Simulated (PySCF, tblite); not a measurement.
# C₃H₇NO: protonation, NMR shifts, electronic excitations, part 2 of 4

tblite 0.8.0 and PySCF 2.14.0. Atoms count from 0. The steps go on from the part before.

## (10) Harmonic vibrations (C₃H₈NO+, CCC(=[NH2+])O): PBE0-D3(BJ)/def2-SVP

The job: settings as JSON, then the geometry in Å.

```
{"job": {"xc": "PBE0", "basis": "def2-SVP", "d3": "d3bj", "grid": 2, "kind": "hessian"}, "charge": 1, "multiplicity": 1}
C     -1.390047    -0.739940     0.352426
C     -0.520859     0.175252    -0.493384
C      0.824134     0.451149     0.092052
N      1.748108     1.088781    -0.568820
O      1.128708     0.082075     1.288969
H     -0.943613    -1.738669     0.479097
H     -1.618491    -0.304667     1.339753
H     -2.359184    -0.888202    -0.141952
H     -1.005921     1.156831    -0.643494
H     -0.365829    -0.237648    -1.504332
H      1.583934     1.413878    -1.516666
H      2.652094     1.282016    -0.139711
H      0.394032    -0.390167     1.718586
```

The log of the run:

```text
coarse grid: 10368 points
cycle   1  E = -248.3190591099  dE =  9.125e-01  |g| = 5.862e-01  |ddm| = 3.511e+00
cycle   2  E = -248.2415084226  dE =  7.755e-02  |g| = 8.806e-01  |ddm| = 1.255e+00
cycle   3  E = -248.3876037772  dE = -1.461e-01  |g| = 1.050e-01  |ddm| = 7.844e-01
cycle   4  E = -248.3894988686  dE = -1.895e-03  |g| = 4.663e-02  |ddm| = 1.250e-01
cycle   5  E = -248.3899509476  dE = -4.521e-04  |g| = 1.036e-02  |ddm| = 4.153e-02
cycle   6  E = -248.3899730381  dE = -2.209e-05  |g| = 3.312e-03  |ddm| = 1.094e-02
cycle   7  E = -248.3899756102  dE = -2.572e-06  |g| = 4.397e-04  |ddm| = 3.168e-03
final grid: 98800 points
cycle   8  E = -248.4242518122  dE = -2.349e-05  |g| = 9.075e-03  |ddm| = 2.726e-02
cycle   9  E = -248.4242317341  dE =  2.008e-05  |g| = 1.359e-02  |ddm| = 1.820e-02
cycle  10  E = -248.4242696262  dE = -3.789e-05  |g| = 1.523e-03  |ddm| = 1.161e-02
cycle  11  E = -248.4242701461  dE = -5.199e-07  |g| = 1.242e-04  |ddm| = 1.368e-03
cycle  12  E = -248.4242701479  dE = -1.822e-09  |g| = 9.234e-05  |ddm| = 1.873e-04
cycle  13  E = -248.4242701497  dE = -1.777e-09  |g| = 1.851e-05  |ddm| = 8.284e-05
cycle  14  E = -248.4242701497  dE = -6.781e-11  |g| = 5.323e-06  |ddm| = 1.732e-05
converged SCF energy = -248.4242701497

mode    cm-1
  1     -29.7
  2     240.5
  3     258.1
  4     459.8
  5     519.1
  6     576.3
  7     583.4
  8     676.6
  9     735.2
 10     809.5
 11     833.6
 12    1016.1
 13    1084.7
 14    1096.3
 15    1113.4
 16    1206.1
 17    1275.4
 18    1337.4
 19    1399.1
 20    1412.8
 21    1472.8
 22    1479.2
 23    1549.7
 24    1587.1
 25    1775.9
 26    3055.9
 27    3067.8
 28    3121.5
 29    3152.5
 30    3183.0
 31    3561.4
 32    3692.5
 33    3749.2
ZPE 305.716  H(298)-E 324.063  G(298)-E 229.553 kJ/mol  S 316.99 J/(mol K)
```

Run time: 4.5 min. Hardware: 1 thread of Arm Neoverse N1, shared host; peak memory 1.6 GiB.

Zero-point energy 305.72 kJ/mol (xTB gave 292.06). The log holds an imaginary mode, so this geometry is no minimum and the value is not that of one.

## (11) Single point (C3H8NO+, CCC(=[NH2+])O): wB97X-D3(BJ)/def2-TZVP

Geometry: PBE0-D3(BJ)/def2-SVP.

Settings changed since step 10:

```diff
@@ -1,2 +1,2 @@
-{"job": {"xc": "PBE0", "basis": "def2-SVP", "d3": "d3bj", "grid": 2, "kind": "hessian"}, "charge": 1, "multiplicity": 1}
+{"job": {"kind": "sp", "xc": "wB97X", "basis": "def2-TZVP", "d3": "d3bj", "grid": 2}, "charge": 1, "multiplicity": 1}
 C     -1.390047    -0.739940     0.352426
```

The log of the run:

```text
coarse grid: 10368 points
cycle   1  E = -249.0007965646  dE =  1.173e+00  |g| = 6.303e-01  |ddm| = 2.450e+00
cycle   2  E = -249.0181413472  dE = -1.734e-02  |g| = 6.422e-01  |ddm| = 7.729e-01
cycle   3  E = -249.0874107000  dE = -6.927e-02  |g| = 6.767e-02  |ddm| = 3.512e-01
cycle   4  E = -249.0881492679  dE = -7.386e-04  |g| = 3.026e-02  |ddm| = 6.820e-02
cycle   5  E = -249.0883264321  dE = -1.772e-04  |g| = 7.164e-03  |ddm| = 3.009e-02
cycle   6  E = -249.0883365313  dE = -1.010e-05  |g| = 2.157e-03  |ddm| = 7.339e-03
cycle   7  E = -249.0883375925  dE = -1.061e-06  |g| = 6.024e-04  |ddm| = 2.622e-03
final grid: 98800 points
cycle   8  E = -249.0747821162  dE = -5.159e-05  |g| = 3.930e-03  |ddm| = 3.730e-02
cycle   9  E = -249.0747828520  dE = -7.359e-07  |g| = 3.712e-03  |ddm| = 4.698e-03
cycle  10  E = -249.0747851462  dE = -2.294e-06  |g| = 4.917e-04  |ddm| = 2.108e-03
cycle  11  E = -249.0747851975  dE = -5.128e-08  |g| = 2.148e-04  |ddm| = 5.080e-04
cycle  12  E = -249.0747852093  dE = -1.180e-08  |g| = 3.392e-05  |ddm| = 1.886e-04
cycle  13  E = -249.0747852100  dE = -7.443e-10  |g| = 1.098e-05  |ddm| = 7.727e-05
converged SCF energy = -249.0747852100
```

It took 15 s on 1 thread of Arm Neoverse N1, shared host; peak memory 0.67 GiB.

## (12) Single point (C3H7NO): wB97X-D3(BJ)/def2-TZVP in water

Geometry: PBE0-D3(BJ)/def2-SVP.

The job: settings as JSON, then the geometry in Å.

```
{"job": {"kind": "sp", "xc": "wB97X", "basis": "def2-TZVP", "d3": "d3bj", "grid": 2, "solvent": "water"}, "charge": 0, "multiplicity": 1}
C     -1.510525    -0.723547     0.281616
C     -0.276568    -0.268869    -0.470202
C      0.714235     0.464294     0.420459
N      1.817527     0.936322    -0.222054
O      0.541484     0.619299     1.611048
H     -1.237027    -1.383281     1.116964
H     -2.044095     0.134545     0.714296
H     -2.199853    -1.264942    -0.382415
H     -0.544386     0.398017    -1.308757
H      0.247694    -1.126217    -0.928352
H      1.971238     0.795991    -1.209154
H      2.521199     1.415327     0.323414
```

The log of the run:

```text
final grid: 93432 points
cycle   1  E = -248.7394522032  dE = -2.139e-03  |g| = 4.463e-02  |ddm| = 2.370e-01
cycle   2  E = -248.7395243881  dE = -7.218e-05  |g| = 5.004e-02  |ddm| = 9.899e-02
cycle   3  E = -248.7399455595  dE = -4.212e-04  |g| = 6.116e-03  |ddm| = 3.912e-02
cycle   4  E = -248.7399667970  dE = -2.124e-05  |g| = 1.978e-03  |ddm| = 2.129e-02
cycle   5  E = -248.7399688004  dE = -2.003e-06  |g| = 6.054e-04  |ddm| = 7.558e-03
cycle   6  E = -248.7399689933  dE = -1.929e-07  |g| = 1.613e-04  |ddm| = 2.272e-03
cycle   7  E = -248.7399690168  dE = -2.354e-08  |g| = 2.870e-05  |ddm| = 1.063e-03
cycle   8  E = -248.7399690173  dE = -4.866e-10  |g| = 1.278e-05  |ddm| = 9.005e-05
converged SCF energy = -248.7399690173
```

Wall time 14 s (1 thread of Arm Neoverse N1, shared host); peak memory 0.76 GiB.

## (13) Single point (C3H8NO+, CCC(=[NH2+])O): wB97X-D3(BJ)/def2-TZVP in water

Geometry: PBE0-D3(BJ)/def2-SVP.

The job: settings as JSON, then the geometry in Å.

```
{"job": {"kind": "sp", "xc": "wB97X", "basis": "def2-TZVP", "d3": "d3bj", "grid": 2, "solvent": "water"}, "charge": 1, "multiplicity": 1}
C     -1.390047    -0.739940     0.352426
C     -0.520859     0.175252    -0.493384
C      0.824134     0.451149     0.092052
N      1.748108     1.088781    -0.568820
O      1.128708     0.082075     1.288969
H     -0.943613    -1.738669     0.479097
H     -1.618491    -0.304667     1.339753
H     -2.359184    -0.888202    -0.141952
H     -1.005921     1.156831    -0.643494
H     -0.365829    -0.237648    -1.504332
H      1.583934     1.413878    -1.516666
H      2.652094     1.282016    -0.139711
H      0.394032    -0.390167     1.718586
```

The log of the run:

```text
final grid: 98800 points
cycle   1  E = -249.1748468643  dE = -1.062e-03  |g| = 1.950e-02  |ddm| = 2.061e-01
cycle   2  E = -249.1749296451  dE = -8.278e-05  |g| = 1.631e-02  |ddm| = 5.232e-02
cycle   3  E = -249.1749775491  dE = -4.790e-05  |g| = 3.761e-03  |ddm| = 1.166e-02
cycle   4  E = -249.1749831654  dE = -5.616e-06  |g| = 1.129e-03  |ddm| = 1.068e-02
cycle   5  E = -249.1749838154  dE = -6.500e-07  |g| = 4.070e-04  |ddm| = 3.256e-03
cycle   6  E = -249.1749838692  dE = -5.381e-08  |g| = 1.128e-04  |ddm| = 5.900e-04
cycle   7  E = -249.1749838773  dE = -8.102e-09  |g| = 6.619e-05  |ddm| = 2.932e-04
converged SCF energy = -249.1749838773
```

Wall time 14 s (1 thread of Arm Neoverse N1, shared host); peak memory 0.8 GiB.

## (14) Single point (C3H7NO): wB97X-D3(BJ)/def2-TZVP in dimethylsulfoxide

Geometry: PBE0-D3(BJ)/def2-SVP.

The job: settings as JSON, then the geometry in Å.

```
{"job": {"kind": "sp", "xc": "wB97X", "basis": "def2-TZVP", "d3": "d3bj", "grid": 2, "solvent": "dimethylsulfoxide"}, "charge": 0, "multiplicity": 1}
C     -1.510525    -0.723547     0.281616
C     -0.276568    -0.268869    -0.470202
C      0.714235     0.464294     0.420459
N      1.817527     0.936322    -0.222054
O      0.541484     0.619299     1.611048
H     -1.237027    -1.383281     1.116964
H     -2.044095     0.134545     0.714296
H     -2.199853    -1.264942    -0.382415
H     -0.544386     0.398017    -1.308757
H      0.247694    -1.126217    -0.928352
H      1.971238     0.795991    -1.209154
H      2.521199     1.415327     0.323414
```

The log of the run:

```text
final grid: 93432 points
cycle   1  E = -248.7392495609  dE = -2.081e-03  |g| = 4.414e-02  |ddm| = 2.343e-01
cycle   2  E = -248.7393155254  dE = -6.596e-05  |g| = 4.961e-02  |ddm| = 9.785e-02
cycle   3  E = -248.7397291118  dE = -4.136e-04  |g| = 5.987e-03  |ddm| = 3.878e-02
cycle   4  E = -248.7397493454  dE = -2.023e-05  |g| = 1.950e-03  |ddm| = 2.075e-02
cycle   5  E = -248.7397512896  dE = -1.944e-06  |g| = 5.972e-04  |ddm| = 7.461e-03
cycle   6  E = -248.7397514766  dE = -1.870e-07  |g| = 1.590e-04  |ddm| = 2.240e-03
cycle   7  E = -248.7397514993  dE = -2.278e-08  |g| = 2.798e-05  |ddm| = 1.048e-03
cycle   8  E = -248.7397514998  dE = -4.659e-10  |g| = 1.264e-05  |ddm| = 8.813e-05
converged SCF energy = -248.7397514998
```

Wall time 14 s (1 thread of Arm Neoverse N1, shared host); peak memory 0.76 GiB.

## (15) Single point (C₃H₈NO+, CCC(=[NH2+])O): wB97X-D3(BJ)/def2-TZVP in dimethylsulfoxide

Geometry: PBE0-D3(BJ)/def2-SVP.

The job: settings as JSON, then the geometry in Å.

```
{"job": {"kind": "sp", "xc": "wB97X", "basis": "def2-TZVP", "d3": "d3bj", "grid": 2, "solvent": "dimethylsulfoxide"}, "charge": 1, "multiplicity": 1}
C     -1.390047    -0.739940     0.352426
C     -0.520859     0.175252    -0.493384
C      0.824134     0.451149     0.092052
N      1.748108     1.088781    -0.568820
O      1.128708     0.082075     1.288969
H     -0.943613    -1.738669     0.479097
H     -1.618491    -0.304667     1.339753
H     -2.359184    -0.888202    -0.141952
H     -1.005921     1.156831    -0.643494
H     -0.365829    -0.237648    -1.504332
H      1.583934     1.413878    -1.516666
H      2.652094     1.282016    -0.139711
H      0.394032    -0.390167     1.718586
```

The log of the run:

```text
final grid: 98800 points
cycle   1  E = -249.1739368586  dE = -1.034e-03  |g| = 1.927e-02  |ddm| = 2.037e-01
cycle   2  E = -249.1740168805  dE = -8.002e-05  |g| = 1.615e-02  |ddm| = 5.146e-02
cycle   3  E = -249.1740637477  dE = -4.687e-05  |g| = 3.698e-03  |ddm| = 1.149e-02
cycle   4  E = -249.1740691496  dE = -5.402e-06  |g| = 1.111e-03  |ddm| = 1.045e-02
cycle   5  E = -249.1740697789  dE = -6.294e-07  |g| = 4.003e-04  |ddm| = 3.198e-03
cycle   6  E = -249.1740698310  dE = -5.202e-08  |g| = 1.110e-04  |ddm| = 5.794e-04
cycle   7  E = -249.1740698388  dE = -7.816e-09  |g| = 6.515e-05  |ddm| = 2.874e-04
converged SCF energy = -249.1740698388
```

Wall time 14 s (1 thread of Arm Neoverse N1, shared host); peak memory 0.8 GiB.

## (16) Geometry optimisation with GFN2-xTB

This step treats C3H8NO+, `CCC([NH3+])=O`.

The job: settings as JSON, then the geometry in Å.

```
{"job": {"kind": "relax", "xc": "GFN2-xTB", "basis": "xTB"}, "charge": 1, "multiplicity": 1}
C     -1.494300    -0.729700     0.276300
C     -0.287300    -0.260200    -0.493200
C      0.731700     0.456700     0.423600
N      1.815000     0.950900    -0.242700
O      0.538300     0.615500     1.622400
H     -1.248000    -1.385000     1.108200
H     -2.043700     0.140400     0.703300
H     -2.188400    -1.255900    -0.377400
H     -0.535400     0.391200    -1.310000
H      0.238300    -1.128900    -0.923000
H      1.964300     0.792000    -1.216000
H      2.512700     1.408600     0.323300
H      2.117500    -0.001200     0.113000
```

The log of the run:

```text
step      E/eV     max force
  0    -461.41103    8.558
  1    -462.17905    6.280
  2    -462.45697    5.661
  3    -462.72310    1.758
  4    -462.87132    1.266
  5    -463.00855    2.114
  6    -463.11092    1.540
  7    -463.17449    0.813
  8    -463.20740    0.553
  9    -463.23172    0.547
 10    -463.26218    0.620
 11    -463.28455    0.390
 12    -463.29643    0.291
 13    -463.30166    0.145
 14    -463.30407    0.121
 15    -463.30570    0.106
 16    -463.30762    0.125
 17    -463.30954    0.111
 18    -463.31090    0.088
 19    -463.31159    0.068
 20    -463.31200    0.052
 21    -463.31233    0.048
 22    -463.31256    0.041
 23    -463.31269    0.031
 24    -463.31279    0.028
 25    -463.31288    0.032
 26    -463.31297    0.024
 27    -463.31303    0.026
 28    -463.31308    0.026
 29    -463.31313    0.025
 30    -463.31319    0.025
 31    -463.31323    0.017
 32    -463.31327    0.016
 33    -463.31330    0.016
 34    -463.31335    0.021
 35    -463.31339    0.015
 36    -463.31342    0.015
 37    -463.31344    0.011
 38    -463.31347    0.015
 39    -463.31350    0.016
 40    -463.31354    0.018
 41    -463.31356    0.014
 42    -463.31358    0.013
 43    -463.31360    0.012
 44    -463.31363    0.013
 45    -463.31365    0.016
 46    -463.31367    0.013
 47    -463.31368    0.009
```

Along the way: (not every step is listed)

| step | energy from step 0 (eV) | largest force (eV/Å) |
| --- | --- | --- |
| 0 | 0.0000 | 8.5582 |
| 1 | -0.7680 | 6.2804 |
| 2 | -1.0459 | 5.6613 |
| 3 | -1.3121 | 1.7576 |
| 4 | -1.4603 | 1.2665 |
| 5 | -1.5975 | 2.1140 |
| 6 | -1.6999 | 1.5398 |
| 7 | -1.7635 | 0.8127 |
| 8 | -1.7964 | 0.5533 |
| 11 | -1.8735 | 0.3895 |
| 14 | -1.8930 | 0.1212 |
| 17 | -1.8985 | 0.1114 |
| 20 | -1.9010 | 0.0524 |
| 23 | -1.9017 | 0.0314 |
| 26 | -1.9019 | 0.0240 |
| 29 | -1.9021 | 0.0251 |
| 32 | -1.9022 | 0.0158 |
| 35 | -1.9024 | 0.0150 |
| 38 | -1.9024 | 0.0146 |
| 41 | -1.9025 | 0.0143 |
| 42 | -1.9026 | 0.0128 |
| 43 | -1.9026 | 0.0124 |
| 44 | -1.9026 | 0.0126 |
| 45 | -1.9026 | 0.0156 |
| 46 | -1.9026 | 0.0130 |
| 47 | -1.9026 | 0.0092 |

Distances of close pairs at the start and the end, largest changes first:

| bond | before (Å) | after (Å) | change (Å) |
| --- | --- | --- | --- |
| C2–N3 | 1.364 | 1.631 | +0.267 |
| C1–C2 | 1.547 | 1.466 | -0.081 |
| C2–O4 | 1.225 | 1.163 | -0.062 |
| N3–H12 | 1.060 | 1.027 | -0.033 |
| C0–H6 | 1.114 | 1.086 | -0.028 |
| N3–H10 | 0.997 | 1.026 | +0.028 |
| C0–C1 | 1.506 | 1.530 | +0.024 |
| C1–H8 | 1.074 | 1.096 | +0.022 |

The end geometry stands in the next job.

## (17) Harmonic vibrations with GFN2-xTB

The job: settings as JSON, then the geometry in Å.

```
{"job": {"kind": "ir", "xc": "GFN2-xTB", "basis": "xTB"}, "charge": 1, "multiplicity": 1}
C     -1.585014    -0.746375     0.280580
C     -0.314529    -0.275774    -0.430627
C      0.571695     0.431370     0.498929
N      2.019029     0.722946    -0.195083
O      0.476650     0.820641     1.590833
H     -1.344039    -1.440185     1.080284
H     -2.124194     0.094499     0.706315
H     -2.233264    -1.250127    -0.429246
H     -0.580792     0.409750    -1.242799
H      0.207879    -1.122549    -0.884031
H      1.948641     0.923321    -1.198410
H      2.450643     1.520076     0.292359
H      2.628144    -0.093215    -0.061250
```

The log of the run:

```text
mode    cm-1     km/mol
  1      51.8      2.32
  2      74.6      0.19
  3     185.4      0.11
  4     215.3     12.74
  5     370.5     10.28
  6     460.5      6.24
  7     492.8     62.90
  8     642.8    229.18
  9     727.2      9.90
 10     808.5     10.11
 11     830.4     73.64
 12     963.6    158.48
 13    1053.0     19.59
 14    1058.7     20.32
 15    1090.4      2.21
 16    1186.2      2.25
 17    1278.7    126.58
 18    1291.5    197.83
 19    1375.3     44.88
 20    1407.2     92.67
 21    1415.7     16.56
 22    1424.5     91.00
 23    1470.5     17.09
 24    1475.1     11.60
 25    1959.0    452.91
 26    2936.8      2.03
 27    2968.2      2.51
 28    3072.7      3.81
 29    3074.7      3.10
 30    3078.0      1.11
 31    3250.3    109.07
 32    3274.2    100.97
 33    3292.1     72.03
ZPE 288.637  H(298)-E 309.465  G(298)-E 209.792 kJ/mol  S 334.30 J/(mol K)
```

The strongest bands and the atoms that carry them (share of the mass-weighted mode):

| cm⁻¹ | km/mol | atoms |
| --- | --- | --- |
| 643 | 229.2 | C2 54 %, O4 13 %, C1 13 % |
| 964 | 158.5 | H7 23 %, C2 22 %, C0 13 % |
| 1279 | 126.6 | H9 31 %, C1 30 %, H8 17 % |
| 1292 | 197.8 | H11 27 %, H12 25 %, H10 24 %, N3 14 % |
| 1407 | 92.7 | H10 50 %, H12 24 %, H11 14 % |
| 1959 | 452.9 | C2 61 %, O4 37 % |
| 3250 | 109.1 | H11 86 % |
| 3274 | 101.0 | H12 86 % |

## (18) Relaxing the molecule at PBE0-D3(BJ)/def2-SVP

This step treats C3H8NO+, `CCC([NH3+])=O`.

Settings changed since step 17:

```diff
@@ -1,2 +1,2 @@
-{"job": {"kind": "ir", "xc": "GFN2-xTB", "basis": "xTB"}, "charge": 1, "multiplicity": 1}
+{"job": {"xc": "PBE0", "basis": "def2-SVP", "d3": "d3bj", "grid": 1, "kind": "geom"}, "charge": 1, "multiplicity": 1}
 C     -1.585014    -0.746375     0.280580
```

The log of the run:

```text
step   0  E = -248.39191457  max force = 0.019910
step   1  E = -248.39336893  max force = 0.005697
step   2  E = -248.39348568  max force = 0.000683
step   3  E = -248.39349479  max force = 0.000610
step   4  E = -248.39350587  max force = 0.000823
step   5  E = -248.39351788  max force = 0.000330
optimisation converged
```

Run time: 33 s. Hardware: 1 thread of Arm Neoverse N1, shared host.

Step by step:

| step | energy from step 0 (eV) | largest force component (eV/Å) |
| --- | --- | --- |
| 0 | 0.0000 | 1.0238 |
| 1 | -0.0396 | 0.2930 |
| 2 | -0.0428 | 0.0351 |
| 3 | -0.0430 | 0.0314 |
| 4 | -0.0433 | 0.0423 |
| 5 | -0.0436 | 0.0170 |

Close pairs (by a distance rule), those that changed most:

| bond | before (Å) | after (Å) | change (Å) |
| --- | --- | --- | --- |
| C2–N3 | 1.631 | 1.589 | -0.042 |
| C1–C2 | 1.466 | 1.484 | +0.018 |
| C1–H9 | 1.093 | 1.106 | +0.013 |
| C0–H5 | 1.086 | 1.098 | +0.013 |
| C0–H6 | 1.086 | 1.098 | +0.012 |
| C0–H7 | 1.085 | 1.097 | +0.012 |
| C0–C1 | 1.530 | 1.519 | -0.011 |
| C1–H8 | 1.096 | 1.107 | +0.011 |

The next job starts from the end point, and lists it.

| at the end point | value |
| --- | --- |
| rotational constants (GHz, main isotopes) | 9.439, 3.424, 2.631 |

## (19) Harmonic vibrations (C₃H₈NO+, CCC([NH3+])=O): PBE0-D3(BJ)/def2-SVP

The job: settings as JSON, then the geometry in Å.

```
{"job": {"xc": "PBE0", "basis": "def2-SVP", "d3": "d3bj", "grid": 2, "kind": "hessian"}, "charge": 1, "multiplicity": 1}
C     -1.579300    -0.692348     0.454878
C     -0.343518    -0.337314    -0.354061
C      0.669569     0.393119     0.447296
N      1.982070     0.734742    -0.381216
O      0.685916     0.762121     1.559751
H     -1.325991    -1.346127     1.300277
H     -2.066841     0.208523     0.850826
H     -2.297003    -1.219760    -0.186060
H     -0.593023     0.295742    -1.226768
H      0.144608    -1.234758    -0.778094
H      1.780132     1.282932    -1.228541
H      2.603332     1.284245     0.229064
H      2.481612    -0.116003    -0.675147
```

The log of the run:

```text
coarse grid: 10368 points
cycle   1  E = -248.1989640380  dE =  8.481e-01  |g| = 8.354e-01  |ddm| = 3.473e+00
cycle   2  E = -247.5344330819  dE =  6.645e-01  |g| = 2.031e+00  |ddm| = 2.687e+00
cycle   3  E = -248.3544459257  dE = -8.200e-01  |g| = 1.067e-01  |ddm| = 1.908e+00
cycle   4  E = -248.3561145434  dE = -1.669e-03  |g| = 7.513e-02  |ddm| = 1.721e-01
cycle   5  E = -248.3574629246  dE = -1.348e-03  |g| = 6.796e-03  |ddm| = 6.997e-02
cycle   6  E = -248.3574721697  dE = -9.245e-06  |g| = 2.531e-03  |ddm| = 6.830e-03
final grid: 98800 points
cycle   7  E = -248.3935047054  dE = -4.911e-07  |g| = 1.491e-02  |ddm| = 2.337e-02
cycle   8  E = -248.3933736506  dE =  1.311e-04  |g| = 3.005e-02  |ddm| = 3.668e-02
cycle   9  E = -248.3935486359  dE = -1.750e-04  |g| = 2.183e-03  |ddm| = 2.604e-02
cycle  10  E = -248.3935497620  dE = -1.126e-06  |g| = 1.194e-04  |ddm| = 1.993e-03
cycle  11  E = -248.3935497649  dE = -2.936e-09  |g| = 5.648e-05  |ddm| = 2.006e-04
cycle  12  E = -248.3935497656  dE = -6.943e-10  |g| = 1.790e-05  |ddm| = 7.718e-05
cycle  13  E = -248.3935497657  dE = -6.372e-11  |g| = 4.777e-06  |ddm| = 1.682e-05
converged SCF energy = -248.3935497657

mode    cm-1
  1      16.0
  2      91.9
  3     209.1
  4     224.6
  5     393.0
  6     465.7
  7     498.7
  8     705.1
  9     755.6
 10     841.2
 11     907.3
 12    1000.1
 13    1102.7
 14    1108.5
 15    1114.1
 16    1267.8
 17    1359.1
 18    1398.8
 19    1408.5
 20    1410.5
 21    1466.2
 22    1470.4
 23    1586.7
 24    1603.4
 25    2024.9
 26    3044.1
 27    3090.1
 28    3090.2
 29    3194.8
 30    3200.4
 31    3404.2
 32    3519.9
 33    3522.4
ZPE 302.033  H(298)-E 322.487  G(298)-E 222.499 kJ/mol  S 335.36 J/(mol K)
```

Run time: 4.5 min. Hardware: 1 thread of Arm Neoverse N1, shared host; peak memory 1.6 GiB.

Zero-point energy 302.03 kJ/mol (xTB gave 288.64).

## (20) Single point (C3H8NO+, CCC([NH3+])=O): wB97X-D3(BJ)/def2-TZVP

Geometry: PBE0-D3(BJ)/def2-SVP.

Settings changed since step 19:

```diff
@@ -1,2 +1,2 @@
-{"job": {"xc": "PBE0", "basis": "def2-SVP", "d3": "d3bj", "grid": 2, "kind": "hessian"}, "charge": 1, "multiplicity": 1}
+{"job": {"kind": "sp", "xc": "wB97X", "basis": "def2-TZVP", "d3": "d3bj", "grid": 2}, "charge": 1, "multiplicity": 1}
 C     -1.579300    -0.692348     0.454878
```

The log of the run:

```text
coarse grid: 10368 points
cycle   1  E = -248.8708028933  dE =  1.076e+00  |g| = 9.092e-01  |ddm| = 2.442e+00
cycle   2  E = -248.6815481104  dE =  1.893e-01  |g| = 1.470e+00  |ddm| = 1.455e+00
cycle   3  E = -249.0584236840  dE = -3.769e-01  |g| = 5.550e-02  |ddm| = 8.744e-01
cycle   4  E = -249.0592498292  dE = -8.261e-04  |g| = 2.968e-02  |ddm| = 7.741e-02
cycle   5  E = -249.0594457697  dE = -1.959e-04  |g| = 7.531e-03  |ddm| = 3.568e-02
cycle   6  E = -249.0594703813  dE = -2.461e-05  |g| = 3.104e-03  |ddm| = 1.221e-02
cycle   7  E = -249.0594743824  dE = -4.001e-06  |g| = 1.213e-03  |ddm| = 5.207e-03
final grid: 98800 points
cycle   8  E = -249.0472492102  dE = -4.838e-05  |g| = 5.866e-03  |ddm| = 3.148e-02
cycle   9  E = -249.0472460402  dE =  3.170e-06  |g| = 7.505e-03  |ddm| = 6.647e-03
cycle  10  E = -249.0472552924  dE = -9.252e-06  |g| = 6.082e-04  |ddm| = 4.231e-03
cycle  11  E = -249.0472553599  dE = -6.757e-08  |g| = 2.606e-04  |ddm| = 4.438e-04
cycle  12  E = -249.0472553755  dE = -1.557e-08  |g| = 4.036e-05  |ddm| = 2.382e-04
cycle  13  E = -249.0472553761  dE = -5.730e-10  |g| = 2.057e-05  |ddm| = 7.510e-05
converged SCF energy = -249.0472553761
```

It took 15 s on 1 thread of Arm Neoverse N1, shared host; peak memory 0.66 GiB.

(Continued in part 3 of 4.)
